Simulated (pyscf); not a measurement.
H₃C–In(NH₂)–NH₂ + H atom (H•) → [H₂N–In–NH₂]• + methane (CH₄), a substitution at C (doublet surface; C–In broken, C–H formed). Single points on ωB97X-D3(BJ)/def2-SVP structures (PySCF, gas phase). Energies in kcal/mol from the separated reactants.

Small-basis levels: PySCF, no dispersion term, spherical d functions. Open shells are spin-unrestricted. 

Task: In single points BP86/6-31G*+LANL2DZ puts the saddle at 5.4 kcal/mol and the reaction energy at -48.4 kcal/mol. Should these be trusted to within a few kcal/mol? Compare with ωB97M-D3(BJ)/def2-TZVP.

Result: ωB97M-D3(BJ)/def2-TZVP gives ΔE‡ = 13.8 kcal/mol and ΔE = -45.3 kcal/mol. BP86/6-31G*+LANL2DZ lies 8.4 kcal/mol under it in the barrier and 3.1 kcal/mol under it in the reaction energy, so on this step it does not hold to within 3.0 kcal/mol. ωB97M-D3(BJ)/def2-TZVP has limits of its own. Abstraction by the radical was not located in this set and often lies lower. One saddle was located; it need not be the lowest between these sides. The angle at the attacked C is 179°. In carries the def2 core potential in the def2 bases and the LANL2DZ one in the small basis, without spin-orbit coupling.
